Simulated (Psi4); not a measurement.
# C2ClF3 (chlorotrifluoroethylene) at B2PLYP/cc-pVDZ (density fitting for correlation)

What is the energy change on altering one bond length of C2ClF3 (chlorotrifluoroethylene) at B2PLYP/cc-pVDZ (density fitting for correlation)? 

Program for the calculation: Psi4 1.11.

## 1. The system as given

C2ClF3 has 6 atoms, charge 0, and is taken as a singlet. SMILES: `FC(F)=C(F)Cl`. The shape is that of a PBE0-D4/def2-TZVP optimisation.

Bond lengths: F1–C2 1.308 Å, C2–F3 1.307 Å, C2–C4 1.324 Å, C4–F5 1.324 Å, C4–Cl6 1.693 Å. Angles: F1–C2–F3 112.6°, F1–C2–C4 123.3°, F3–C2–C4 124.1°, C2–C4–F5 120.3°, C2–C4–Cl6 123.9°, F5–C4–Cl6 115.8°.

## 2. The energy at B2PLYP/cc-pVDZ (density fitting for correlation)

run.py

```python
import psi4

psi4.set_memory('2200 MB')
psi4.set_num_threads(1)
psi4.core.set_output_file('run.log', False)

m = psi4.geometry("""
0 1
F      0.754980    -1.638860     0.121480
C     -0.084770    -0.642210     0.238150
F     -1.171340    -0.974840     0.883330
C      0.149100     0.567290    -0.247440
F      1.278540     0.821980    -0.890380
Cl    -0.926530     1.866650    -0.105120
units angstrom
symmetry c1
no_reorient
no_com
""")

psi4.set_options({
    'basis': 'cc-pVDZ',
    'puream': True,
    'e_convergence': 1e-09,
    'd_convergence': 1e-08,
    'scf_type': 'pk',
    'dft_radial_points': 99,
    'dft_spherical_points': 590,
    'num_frozen_docc': 10,
})

e_tot, wfn = psi4.energy("B2PLYP", return_wfn=True)
print('E =', round(e_tot, 9))
```

Started as:

```
$ python run.py
```

run.log:

```text
=> Loading Basis Set <=

    Name: CC-PVDZ
    Role: ORBITAL
    Keyword: BASIS

         ---------------------------------------------------------
                                   SCF
                              RKS Reference
                        1 Threads,   2098 MiB Core
         ---------------------------------------------------------

  ==> Geometry <==

    Molecular point group: c1
    Full point group: C1

    Geometry (in Angstrom), charge = 0, multiplicity = 1:

       Center              X                  Y                   Z               Mass
    ------------   -----------------  -----------------  -----------------  -----------------
         F            0.754980000000    -1.638860000000     0.121480000000    18.998403162730
         C           -0.084770000000    -0.642210000000     0.238150000000    12.000000000000
         F           -1.171340000000    -0.974840000000     0.883330000000    18.998403162730
         C            0.149100000000     0.567290000000    -0.247440000000    12.000000000000
         F            1.278540000000     0.821980000000    -0.890380000000    18.998403162730
         CL          -0.926530000000     1.866650000000    -0.105120000000    34.968852682000

  Running in c1 symmetry.

  Rotational constants: A =      0.15051  B =      0.07302  C =      0.04917 [cm^-1]
  Rotational constants: A =   4512.28332  B =   2189.07425  C =   1473.98839 [MHz]
  Nuclear repulsion =  295.745276287558966

  Charge       = 0
  Multiplicity = 1
  Electrons    = 56
  Nalpha       = 28
  Nbeta        = 28

  ==> Algorithm <==

  SCF Algorithm Type is PK.
  DIIS enabled.
  MOM disabled.
  Fractional occupation disabled.
  Guess Type is SAD.
  Energy threshold   = 1.00e-09
  Density threshold  = 1.00e-08
  Integral threshold = 1.00e-12

  ==> Primary Basis <==

  Basis Set: CC-PVDZ
    Blend: CC-PVDZ
    Number of shells: 38
    Number of basis functions: 88
    Number of Cartesian functions: 94
    Spherical Harmonics?: true
    Max angular momentum: 2

  ==> DFT Potential <==

   => LibXC <=

    Version 7.1.2

   => Composite Functional: B2PLYP <=

    B2PLYP Double Hybrid Exchange-Correlation Functional

    Deriv               =              1
    GGA                 =           TRUE
    Meta                =          FALSE

    Exchange Hybrid     =           TRUE
    MP2 Hybrid          =           TRUE

   => Exchange Functionals <=

    0.4700     XC_GGA_X_B88

   => Exact (HF) Exchange <=

    0.5300               HF

   => Correlation Functionals <=

    0.7300     XC_GGA_C_LYP

   => MP2 Correlation <=

    0.2700       MP2

   => LibXC Density Thresholds  <==

    XC_GGA_C_LYP:  1.00E-14
    XC_GGA_X_B88:  1.00E-15

   => Molecular Quadrature <=

    Radial Scheme          =       TREUTLER
    Pruning Scheme         =           NONE
    Nuclear Scheme         =       TREUTLER

    Blocking Scheme        =         OCTREE
    BS radius alpha        =              1
    Pruning alpha          =              1
    Radial Points          =             99
    Spherical Points       =            590
    Total Points           =         327918
    Total Blocks           =           2404
    Max Points             =            256
    Max Functions          =             88
    Weights Tolerance      =       1.00E-15

  ==> Integral Setup <==

  Using in-core PK algorithm.
   Calculation information:
      Number of atoms:                   6
      Number of AO shells:              38
      Number of primitives:            160
      Number of atomic orbitals:        94
      Number of basis functions:        88

      Integral cutoff                 1.00e-12
      Number of threads:                 1

  Performing in-core PK
  Using 15338972 doubles for integral storage.
  We computed 246717 shell quartets total.
  Whereas there are 274911 unique shell quartets.

  ==> DiskJK: Disk-Based J/K Matrices <==

    J tasked:                  Yes
    K tasked:                  Yes
    wK tasked:                  No
    Memory [MiB]:              892
    Schwarz Cutoff:          1E-12

  Cached 100.0% of DFT collocation blocks in 0.665 [GiB].

  Minimum eigenvalue in the overlap matrix is 2.3782183483E-03.
  Reciprocal condition number of the overlap matrix is 6.0381452985E-04.
    Using symmetric orthogonalization.

  ==> Pre-Iterations <==

  SCF Guess: Superposition of Atomic Densities via on-the-fly atomic UHF (no occupation information).

   -------------------------
    Irrep   Nso     Nmo
   -------------------------
     A         88      88
   -------------------------
    Total      88      88
   -------------------------

  ==> Iterations <==

                        Total Energy        Delta E     RMS |[F,P]|

   @RKS iter SAD:  -835.01158750727370   -8.35012e+02   0.00000e+00
   @RKS iter   1:  -835.11736438058483   -1.05777e-01   3.77392e-03 DIIS/ADIIS
   @RKS iter   2:  -835.13341475616971   -1.60504e-02   3.08432e-03 DIIS/ADIIS
   @RKS iter   3:  -835.15518731150985   -2.17726e-02   5.38176e-04 DIIS/ADIIS
   @RKS iter   4:  -835.15603439603046   -8.47085e-04   8.71652e-05 DIIS
   @RKS iter   5:  -835.15606667263671   -3.22766e-05   4.48516e-05 DIIS
   @RKS iter   6:  -835.15607345485148   -6.78221e-06   1.10409e-05 DIIS
   @RKS iter   7:  -835.15607389530976   -4.40458e-07   2.94189e-06 DIIS
   @RKS iter   8:  -835.15607393168648   -3.63767e-08   1.07001e-06 DIIS
   @RKS iter   9:  -835.15607393593814   -4.25166e-09   2.35362e-07 DIIS
   @RKS iter  10:  -835.15607393610628   -1.68143e-10   6.61453e-08 DIIS
   @RKS iter  11:  -835.15607393612356   -1.72804e-11   1.38685e-08 DIIS
   @RKS iter  12:  -835.15607393612481   -1.25056e-12   4.64797e-09 DIIS
  Energy and wave function converged.

  ==> Post-Iterations <==

   Electrons on quadrature grid:
      Ntotal   =   56.0000003303 ; deviation = 3.303e-07

    Orbital Energies [Eh]
    ---------------------

    Doubly Occupied:

       1A   -102.960127     2A    -25.435623     3A    -25.433075
       4A    -25.417678     5A    -10.825030     6A    -10.784207
       7A     -9.957765     8A     -7.597899     9A     -7.590142
      10A     -7.589979    11A     -1.490803    12A     -1.440002
      13A     -1.427543    14A     -1.034158    15A     -0.904376
      16A     -0.759205    17A     -0.702723    18A     -0.688851
      19A     -0.652966    20A     -0.606542    21A     -0.592255
      22A     -0.575639    23A     -0.567011    24A     -0.545457
      25A     -0.503940    26A     -0.443718    27A     -0.415923
      28A     -0.309814

    Virtual:

      29A      0.075741    30A      0.096540    31A      0.155486
      32A      0.219766    33A      0.356502    34A      0.415325
      35A      0.496472    36A      0.514278    37A      0.523816
      38A      0.553044    39A      0.585978    40A      0.603539
      41A      0.617917    42A      0.622759    43A      0.660481
      44A      0.676828    45A      0.780937    46A      0.797593
      47A      0.804470    48A      0.926410    49A      0.983991
      50A      1.026459    51A      1.096475    52A      1.141859
      53A      1.171924    54A      1.175473    55A      1.241589
      56A      1.307574    57A      1.331426    58A      1.369741
      59A      1.431260    60A      1.440519    61A      1.453874
      62A      1.534939    63A      1.535133    64A      1.616277
      65A      1.751354    66A      1.793717    67A      1.819033
      68A      1.989083    69A      2.080009    70A      2.283309
      71A      2.454532    72A      2.468603    73A      2.685903
      74A      3.663805    75A      3.672105    76A      3.683820
      77A      3.703561    78A      3.707831    79A      3.723412
      80A      3.792759    81A      3.867132    82A      3.917967
      83A      4.012256    84A      4.020109    85A      4.182005
      86A      4.213529    87A      4.352149    88A      4.445817

    Final Occupation by Irrep:
              A
    DOCC [    28 ]
    NA   [    28 ]
    NB   [    28 ]

  @RKS Final Energy:  -835.15607393612481

   => Energetics <=

    Nuclear Repulsion Energy =            295.7452762875589656
    One-Electron Energy =               -1743.1539820668822358
    Two-Electron Energy =                 645.9509947443075362
    DFT Exchange-Correlation Energy =     -33.6983629011089718
    Empirical Dispersion Energy =           0.0000000000000000
    VV10 Nonlocal Energy =                  0.0000000000000000
    Total Energy =                       -835.1560739361248125

Computation Completed

Properties will be evaluated at   0.000000,   0.000000,   0.000000 [a0]

Properties computed using the SCF density matrix

 Multipole Moments:

 ------------------------------------------------------------------------------------
     Multipole            Electronic (a.u.)      Nuclear  (a.u.)        Total (a.u.)
 ------------------------------------------------------------------------------------

 L = 1.  Multiply by 2.5417464519 to convert [e a0] to [Debye]
 Dipole X            :         14.2196703          -14.3721420           -0.1524716
 Dipole Y            :        -28.6068079           28.6445631            0.0377552
 Dipole Z            :          1.6009993           -1.5361773            0.0648221
 Magnitude           :                                                    0.1699263

 ------------------------------------------------------------------------------------

	total time  =         18 seconds =       0.30 minutes

   => Loading Basis Set <=

    Name: (CC-PVDZ AUX)
    Role: RIFIT
    Keyword: DF_BASIS_MP2

	 --------------------------------------------------------
	                          DF-MP2
	      2nd-Order Density-Fitted Moller-Plesset Theory
	              RMP2 Wavefunction,   1 Threads

	 --------------------------------------------------------

   => Auxiliary Basis Set <=

  Basis Set: (CC-PVDZ AUX)
    Blend: CC-PVDZ-RI
    Number of shells: 114
    Number of basis functions: 356
    Number of Cartesian functions: 420
    Spherical Harmonics?: true
    Max angular momentum: 3

	 --------------------------------------------------------
	                 NBF =    88, NAUX =   356
	 --------------------------------------------------------
	   CLASS    FOCC     OCC    AOCC    AVIR     VIR    FVIR
	   PAIRS      10      28      18      60      60       0
	 --------------------------------------------------------

	-----------------------------------------------------------
	 ==================> DF-MP2 Energies <====================
	-----------------------------------------------------------
	 Reference Energy          =    -835.1560739361248125 [Eh]
	 Singles Energy            =      -0.0000000000000000 [Eh]
	 Same-Spin Energy          =      -0.3150727618978102 [Eh]
	 Opposite-Spin Energy      =      -0.8225016212603877 [Eh]
	 Correlation Energy        =      -1.1375743831581979 [Eh]
	 Total Energy              =    -836.2936483192829655 [Eh]
	-----------------------------------------------------------
	 ================> DF-SCS-MP2 Energies <==================
	-----------------------------------------------------------
	 SCS Same-Spin Scale       =       0.3333333333333333 [-]
	 SCS Opposite-Spin Scale   =       1.2000000000000000 [-]
	 SCS Same-Spin Energy      =      -0.1050242539659367 [Eh]
	 SCS Opposite-Spin Energy  =      -0.9870019455124652 [Eh]
	 SCS Correlation Energy    =      -1.0920261994784020 [Eh]
	 SCS Total Energy          =    -836.2481001356031811 [Eh]
	-----------------------------------------------------------

    B2PLYP Energy Summary
    ---------------------
    DFT Reference Energy                  =  -835.1560739361248125
    Scaled MP2 Correlation                =    -0.3071450834527135
    @Final double-hybrid DFT total energy =  -835.4632190195775365

	total time  =          1 seconds =       0.02 minutes
```

Standard output:

```text
E = -835.46321902
```

Run time: 20 s. Hardware: 1 thread of Intel Xeon Platinum 8259CL at 2.50GHz (Skylake/Cascade Lake), shared host; peak memory 1.1 GiB.

[end of part 1 of 2]
